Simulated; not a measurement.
# Reading a saddle point

A first-order saddle point of C3H4OS, singlet, PBE0-D4/def2-TZVP, with one imaginary mode of 1708i cm⁻¹:

H1  (-0.665, -2.220, 0.971)
O2  (-1.499, -1.191, 0.738)
C3  (-0.403, -0.698, 0.342)
C4  (-0.337, 0.657, -0.185)
C5  (0.793, 1.211, -0.611)
S6  (0.852, -1.832, 0.534)
H7  (-1.283, 1.188, -0.207)
H8  (1.728, 0.663, -0.581)
H9  (0.814, 2.222, -1.000)
(Å)

Basis: def2-TZVPP and def2-QZVPP; cores frozen in the correlated methods. Extrapolation: Hartree–Fock as exp(−7.88 √X), correlation as X^−2.97.

Q: Which contacts change along the imaginary mode, and what lies on either side? (Judge from chemistry; the calculation decides.)

A: The calculation gives: The step is C₃H₄OS (C=CC(O)=S) → C₃H₄OS (C=CC(=O)S). Shortening one way: H1–S6; lengthening the same way: H1–O2.
| pair | one side (Å) | saddle (Å) | other side (Å) |
| --- | --- | --- | --- |
| H1–S6 | 2.53 | 1.63 | 1.34 |
| H1–O2 | 0.97 | 1.35 | 2.51 |

Q: Which side is lower, and how far does the saddle lie above each? (To be estimated.)

A: By the calculation: The side with H1–S6 short is lower by 0.025 eV; the saddle lies 1.297 eV above it and 1.272 eV above the other (CCSD(T) at an estimated basis limit (MP2 extrapolated from triple and quadruple zeta, plus CCSD(T) − MP2 in triple zeta); electronic energies).

The T1 diagnostic stays at or below 0.021. The restricted Hartree–Fock reference is unstable towards an unrestricted one at one or more of these structures.

For scale, one of the runs: CCSD(T)/def2-TZVPP, 222 basis functions, launched by `dft run in.yaml --threads 4 --pin off --events-out ev --progress --plain --max-ram 9574MiB`. Time: 86 s of wall clock on 4 CPU threads of an Arm Neoverse V1; the host was shared. Peak host memory: 3.6 GiB.
